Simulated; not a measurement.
Input (B3LYP-D3(BJ)/def2-TZVP):

Input:
```yaml
crystal:
  periodic: [false, false, false]
  atoms:
    - {symbol: C, position_ang: [-0.23037984, -0.51107345, 0.02892243]}
    - {symbol: C, position_ang: [1.22414458, -0.05091083, 0.10283563]}
    - {symbol: C, position_ang: [-1.15139874, 0.63658115, -0.11413233]}
    - {symbol: H, position_ang: [-0.49135623, -1.08122488, 0.92508800]}
    - {symbol: H, position_ang: [-0.33578503, -1.20205615, -0.82329589]}
    - {symbol: H, position_ang: [1.88541849, -0.90880756, 0.19250396]}
    - {symbol: Cl, position_ang: [-2.79249516, 0.45899308, 0.27589119]}
    - {symbol: H, position_ang: [1.49445276, 0.50174285, -0.79330843]}
    - {symbol: H, position_ang: [1.37452090, 0.59485828, 0.96385107]}
    - {symbol: H, position_ang: [-0.90181667, 1.49556360, -0.70951998]}
basis:
  gaussian:
    orbitals: def2-TZVP
hamiltonian:
  xc: b3lyp
  dispersion: d3bj
magnetization: {spin_polarized: true, initial_magnetization: 1}
relax: {f_tol: 0.002, max_steps: 150}
```

Output:

```
Functional definition: B3LYP
integrals: 0.08 GiB planned
1067 factors; their error is unknown
mean field: 0.94 GiB planned
mean field evaluation 1: about -15721.2493 eV, gradient 4.8e1 eV
mean field evaluation 2: about -15708.1616 eV, gradient 6.8e1 eV
mean field evaluation 4: about -15732.2714 eV, gradient 4.1e0 eV
mean field evaluation 8: about -15732.3459 eV, gradient 1.2e-1 eV
mean field evaluation 16: about -15732.3547 eV, gradient 4.0e-4 eV
mean field -15732.35466328 eV, -578.1533701026 hartree, gradient 1.7e-5 eV, S^2 0.754577; 0 other end points of the search recorded, 0 dependent functions left out
the calculation of the forces begins
reference -15732.35492969 eV, -578.1533798930 hartree; 21, 20 occupied and 145, 146 virtual orbitals, 1067 factors
relax step   1: F+E_penalty+E_count = -15732.67864689 eV  Δ(F+E_penalty+E_count) = +0.000e0 eV  max|allowed force component| = 4.672e-1 eV/Å  Δτ_max = 0.0000 Å  (32 SCF iters, accepted)
these checks for a lower state are left out or cut short: starts, cluster_reference, orbital_swaps, neighbouring_geometries, increment
integrals: 0.08 GiB planned
1067 factors; their error is unknown
mean field: 0.94 GiB planned
mean field -15732.36531605 eV, -578.1537615848 hartree, gradient 1.1e-5 eV, S^2 0.754618; 0 other end points of the search recorded, 0 dependent functions left out
the calculation of the forces begins
reference -15732.36558297 eV, -578.1537713939 hartree; 21, 20 occupied and 145, 146 virtual orbitals, 1067 factors
relax step   2: F+E_penalty+E_count = -15732.68781652 eV  Δ(F+E_penalty+E_count) = -9.170e-3 eV  max|allowed force component| = 2.846e-1 eV/Å  Δτ_max = 0.0334 Å  (33 SCF iters, accepted)
these checks for a lower state are left out or cut short: starts, cluster_reference, orbital_swaps, neighbouring_geometries, increment
integrals: 0.08 GiB planned
1067 factors; their error is unknown
mean field: 0.94 GiB planned
mean field evaluation 32: about -15732.3696 eV, gradient 4.7e-3 eV
mean field -15732.36960446 eV, -578.1539191808 hartree, gradient 1.5e-5 eV, S^2 0.754622; 0 other end points of the search recorded, 0 dependent functions left out
the calculation of the forces begins
reference -15732.36987123 eV, -578.1539289843 hartree; 21, 20 occupied and 145, 146 virtual orbitals, 1067 factors
relax step   3: F+E_penalty+E_count = -15732.69142240 eV  Δ(F+E_penalty+E_count) = -3.606e-3 eV  max|allowed force component| = 9.152e-2 eV/Å  Δτ_max = 0.0487 Å  (33 SCF iters, accepted)
these checks for a lower state are left out or cut short: starts, cluster_reference, orbital_swaps, neighbouring_geometries, increment
integrals: 0.08 GiB planned
1067 factors; their error is unknown
mean field: 0.93 GiB planned
mean field -15732.36876999 eV, -578.1538885147 hartree, gradient 1.2e-5 eV, S^2 0.754566; 0 other end points of the search recorded, 0 dependent functions left out
the calculation of the forces begins
reference -15732.36903596 eV, -578.1538982888 hartree; 21, 20 occupied and 145, 146 virtual orbitals, 1067 factors
relax step   4: F+E_penalty+E_count = -15732.69138168 eV  Δ(F+E_penalty+E_count) = +4.073e-5 eV  max|allowed force component| = 1.436e-1 eV/Å  Δτ_max = 0.0392 Å  (34 SCF iters, rejected (line search))
these checks for a lower state are left out or cut short: starts, cluster_reference, orbital_swaps, neighbouring_geometries, increment
integrals: 0.08 GiB planned
1067 factors; their error is unknown
mean field: 0.93 GiB planned
mean field -15732.37016268 eV, -578.1539396949 hartree, gradient 9.9e-6 eV, S^2 0.754607; 0 other end points of the search recorded, 0 dependent functions left out
the calculation of the forces begins
reference -15732.37042909 eV, -578.1539494853 hartree; 21, 20 occupied and 145, 146 virtual orbitals, 1067 factors
relax step   5: F+E_penalty+E_count = -15732.69219522 eV  Δ(F+E_penalty+E_count) = -7.728e-4 eV  max|allowed force component| = 1.240e-2 eV/Å  Δτ_max = 0.0191 Å  (33 SCF iters, accepted)
these checks for a lower state are left out or cut short: starts, cluster_reference, orbital_swaps, neighbouring_geometries, increment
integrals: 0.08 GiB planned
1067 factors; their error is unknown
mean field: 0.94 GiB planned
mean field -15732.37132485 eV, -578.1539824038 hartree, gradient 2.4e-5 eV, S^2 0.754661; 0 other end points of the search recorded, 0 dependent functions left out
the calculation of the forces begins
reference -15732.37159092 eV, -578.1539921820 hartree; 21, 20 occupied and 145, 146 virtual orbitals, 1067 factors
relax step   6: F+E_penalty+E_count = -15732.69340413 eV  Δ(F+E_penalty+E_count) = -1.209e-3 eV  max|allowed force component| = 3.470e-2 eV/Å  Δτ_max = 0.0775 Å  (31 SCF iters, accepted)
these checks for a lower state are left out or cut short: starts, cluster_reference, orbital_swaps, neighbouring_geometries, increment
integrals: 0.08 GiB planned
1067 factors; their error is unknown
mean field: 0.94 GiB planned
mean field -15732.26384057 eV, -578.1500324296 hartree, gradient 1.0e-5 eV, S^2 0.753948; 0 other end points of the search recorded, 0 dependent functions left out
the calculation of the forces begins
reference -15732.26410706 eV, -578.1500422228 hartree; 21, 20 occupied and 145, 146 virtual orbitals, 1067 factors
relax step   7: F+E_penalty+E_count = -15732.58937647 eV  Δ(F+E_penalty+E_count) = +1.040e-1 eV  max|allowed force component| = 1.344e0 eV/Å  Δτ_max = 0.1500 Å  (37 SCF iters, rejected (line search))
these checks for a lower state are left out or cut short: starts, cluster_reference, orbital_swaps, neighbouring_geometries, increment
integrals: 0.08 GiB planned
1067 factors; their error is unknown
mean field: 0.94 GiB planned
mean field evaluation 64: about -15732.3570 eV, gradient 9.2e-1 eV
mean field -15732.37149724 eV, -578.1539887392 hartree, gradient 1.0e-5 eV, S^2 0.754640; 0 other end points of the search recorded, 0 dependent functions left out
the calculation of the forces begins
reference -15732.37176313 eV, -578.1539985105 hartree; 21, 20 occupied and 145, 146 virtual orbitals, 1067 factors
relax step   8: F+E_penalty+E_count = -15732.69372115 eV  Δ(F+E_penalty+E_count) = -3.170e-4 eV  max|allowed force component| = 3.342e-3 eV/Å  Δτ_max = 0.0254 Å  (33 SCF iters, accepted)
these checks for a lower state are left out or cut short: starts, cluster_reference, orbital_swaps, neighbouring_geometries, increment
integrals: 0.08 GiB planned
1067 factors; their error is unknown
mean field: 0.94 GiB planned
mean field -15732.37157315 eV, -578.1539915287 hartree, gradient 1.1e-5 eV, S^2 0.754653; 0 other end points of the search recorded, 0 dependent functions left out
the calculation of the forces begins
reference -15732.37183889 eV, -578.1540012947 hartree; 21, 20 occupied and 145, 146 virtual orbitals, 1067 factors
relax step   9: F+E_penalty+E_count = -15732.69380867 eV  Δ(F+E_penalty+E_count) = -8.752e-5 eV  max|allowed force component| = 1.957e-2 eV/Å  Δτ_max = 0.0334 Å  (32 SCF iters, accepted)
these checks for a lower state are left out or cut short: starts, cluster_reference, orbital_swaps, neighbouring_geometries, increment
integrals: 0.08 GiB planned
1067 factors; their error is unknown
mean field: 0.94 GiB planned
mean field -15732.37158024 eV, -578.1539917894 hartree, gradient 9.7e-6 eV, S^2 0.754651; 0 other end points of the search recorded, 0 dependent functions left out
the calculation of the forces begins
reference -15732.37184598 eV, -578.1540015551 hartree; 21, 20 occupied and 145, 146 virtual orbitals, 1067 factors
relax step  10: F+E_penalty+E_count = -15732.69382120 eV  Δ(F+E_penalty+E_count) = -1.253e-5 eV  max|allowed force component| = 6.423e-3 eV/Å  Δτ_max = 0.0014 Å  (34 SCF iters, accepted)
these checks for a lower state are left out or cut short: starts, cluster_reference, orbital_swaps, neighbouring_geometries, increment
integrals: 0.08 GiB planned
1067 factors; their error is unknown
mean field: 0.93 GiB planned
mean field -15732.37157862 eV, -578.1539917300 hartree, gradient 9.7e-6 eV, S^2 0.754653; 0 other end points of the search recorded, 0 dependent functions left out
the calculation of the forces begins
reference -15732.37184437 eV, -578.1540014958 hartree; 21, 20 occupied and 145, 146 virtual orbitals, 1067 factors
relax step  11: F+E_penalty+E_count = -15732.69382272 eV  Δ(F+E_penalty+E_count) = -1.520e-6 eV  max|allowed force component| = 1.014e-3 eV/Å  Δτ_max = 0.0012 Å  (34 SCF iters, accepted)
integrals: 0.08 GiB planned
1067 factors; their error is unknown
mean field: 0.93 GiB planned
mean field evaluation 96: about -15732.3716 eV, gradient 4.7e-3 eV
mean field -15732.37157862 eV, -578.1539917300 hartree, gradient 9.7e-6 eV, S^2 0.754653; 1 other end points of the search recorded, 0 dependent functions left out
the calculation of the forces begins
reference -15732.37184437 eV, -578.1540014958 hartree; 21, 20 occupied and 145, 146 virtual orbitals, 1067 factors
Total energy: -15732.69408846 eV, -578.1658437478 hartree
Atom 0 at    -0.229180    -0.504390     0.061400 Å, force     0.000416     0.000463    -0.000321 eV/Å
Atom 1 at     1.232746    -0.057955     0.076934 Å, force    -0.000382    -0.000547     0.000506 eV/Å
Atom 2 at    -1.159043     0.641479    -0.080668 Å, force     0.000151     0.001014    -0.000524 eV/Å
Atom 3 at    -0.468707    -1.055423     0.977184 Å, force     0.000250     0.000284     0.000193 eV/Å
Atom 4 at    -0.387461    -1.220420    -0.759067 Å, force    -0.000070     0.000153    -0.000221 eV/Å
Atom 5 at     1.897027    -0.917930     0.168522 Å, force     0.000213    -0.000119     0.000089 eV/Å
Atom 6 at    -2.849674     0.389274     0.076407 Å, force    -0.000487    -0.000482     0.000157 eV/Å
Atom 7 at     1.492930     0.468244    -0.843743 Å, force    -0.000209     0.000003    -0.000139 eV/Å
Atom 8 at     1.428913     0.613063     0.914739 Å, force    -0.000101    -0.000065    -0.000146 eV/Å
Atom 9 at    -0.882245     1.577723    -0.542870 Å, force     0.000219    -0.000703     0.000407 eV/Å
Dipole moment:     0.316189    -0.039876    -0.057040 e Å
```
